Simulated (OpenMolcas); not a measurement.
# C4H6 (1,2-butadiene) at TPSS0/ANO-L-MB

What is the vertical electron affinity of C4H6 (1,2-butadiene) at TPSS0/ANO-L-MB? 

The calculation is run with OpenMolcas 26.06.

**1. The molecule**

C4H6 has 10 atoms, charge 0, and is taken as a singlet. SMILES: `C=C=CC`. The shape is that of a GFN2-xTB optimisation.

Bond lengths: C1–C2 1.295 Å, C2–C3 1.297 Å, C3–C4 1.500 Å, C1–H5 1.079 Å, C1–H6 1.079 Å, C3–H7 1.084 Å, C4–H8 1.090 Å, C4–H9 1.087 Å, C4–H10 1.090 Å. Some angles: C1–C2–C3 179.6°, C2–C3–C4 124.6°, C2–C1–H5 121.8°, C2–C1–H6 121.9°, C2–C3–H7 119.6°, C4–C3–H7 115.8°, C3–C4–H8 110.0°, C3–C4–H9 110.8°, C3–C4–H10 110.0°, H5–C1–H6 116.3°.

**2. A single-point energy at TPSS0/ANO-L-MB**

Contents of struct.xyz:

```xyz
10

C     -1.025380     1.633970    -0.801570
C     -0.212780     0.656800    -0.555290
C      0.594810    -0.326880    -0.307980
C      0.512390    -1.214870     0.897710
H     -1.931220     1.490600    -1.369940
H     -0.830430     2.637420    -0.456360
H      1.396650    -0.547750    -1.002720
H      0.378820    -2.251640     0.589380
H     -0.319510    -0.925690     1.534870
H      1.436670    -1.151950     1.471900
```

Contents of job.inp:

```
&GATEWAY
  COORD
  struct.xyz
  BASIS
  ANO-L-MB
  GROUP
  NoSym

&SEWARD

&SCF
  KSDFT
  HYB_MGGA_XC_TPSS0
  PRORBITALS
  0
```

On the command line:

```
$ export MOLCAS_MEM=1860
$ pymolcas job.inp > job.log
```

Standard output:

```text
--- Start Module: gateway ---
[...]
--- Stop Module: gateway /rc=_RC_ALL_IS_WELL_ ---
--- Start Module: seward ---
[...]
      Basis functions           26
--- Stop Module: seward /rc=_RC_ALL_IS_WELL_ ---
[...]
--- Start Module: scf ---
[...]
       Convergence after  11 Iterations
[...]
::    Total KS-DFT energy                            -155.6051055051
[...]
      Total spin, S                                     0.0000000000
[...]
      Total electronic charge=   30.000000
      Total            charge=   -0.000000
[...]
      Dipole Moment (debye):
      Origin of the operator (angstrom)=   -0.0266    0.1523   -0.1560
                   X=  1.4605E-01               Y= -4.4195E-01               Z=  3.6314E-01           Total=  5.9036E-01
      Quadrupole Moment (debye*angstrom):
[...]
--- Stop Module: scf /rc=_RC_ALL_IS_WELL_ ---
[...]
```

It took 6 s on 1 thread of Arm Neoverse V1, shared host; peak memory 0.37 GiB.

**3. The doublet anion**

struct.xyz is that of step 2.

Contents of job.input:

```
* C4H6 Kohn-Sham DFT
&GATEWAY
Coord=struct.xyz
Basis=ANO-L-MB
Group=NoSym
&SEWARD
&SCF
UHF
Charge=-1
Spin=2
KSDFT=HYB_MGGA_XC_TPSS0
PrOrbitals=0
```

On the command line:

```
$ export MOLCAS_MEM=1860
$ pymolcas job.input > job.log
```

Standard output:

```text
--- Start Module: gateway ---
[...]
--- Stop Module: gateway /rc=_RC_ALL_IS_WELL_ ---
--- Start Module: seward ---
[...]
      Basis functions           26
--- Stop Module: seward /rc=_RC_ALL_IS_WELL_ ---
[...]
--- Start Module: scf ---
[...]
       Convergence after  17 Iterations
[...]
::    Total KS-DFT energy                            -155.5882449879
[...]
      Total spin, S                                     0.5022872121
[...]
      Total electronic charge=   31.000000
      Total            charge=   -1.000000
[...]
      Dipole Moment (debye):
      Origin of the operator (angstrom)=   -0.0266    0.1523   -0.1560
                   X=  1.2253E+00               Y= -2.5482E+00               Z=  1.6962E+00           Total=  3.2973E+00
      Center of Charge (angstrom)
[...]
--- Stop Module: scf /rc=_RC_ALL_IS_WELL_ ---
[...]
```

Run time: 11 s. Hardware: 1 thread of Arm Neoverse V1, shared host; peak memory 0.37 GiB.

**4. Results**

At TPSS0/ANO-L-MB:

| quantity | value |
| --- | --- |
| singlet C4H6: total energy | -155.60511 Eh |
| singlet C4H6: dipole moment | 0.59 D |
| singlet C4H6: HOMO energy | -10.51 eV |
| singlet C4H6: LUMO energy | -2.19 eV |
| singlet C4H6: HOMO–LUMO gap | 8.32 eV |
| doublet anion: total energy | -155.58824 Eh |
| doublet anion: HOMO energy (highest over α and β) | 3.20 eV |
| doublet anion: LUMO energy (lowest over α and β) | 6.14 eV |
| doublet anion: ⟨S²⟩ | 0.755 |
| vertical electron affinity (to the doublet anion) | -0.459 eV |

This program's gradients are faulty for this kind of reference, so any forces in the log (doublet anion) can't be trusted; the energy can. The anion lies 0.46 eV (44.3 kJ/mol) above the neutral: the electron isn't bound at this level, and such a value depends on the basis. Without diffuse functions anions come out too high. In a minimal basis such a difference can be off by several eV, whatever the method. The HOMO (doublet anion) lies at positive energy, 3.20 eV; only total energies tell whether the electron is bound.
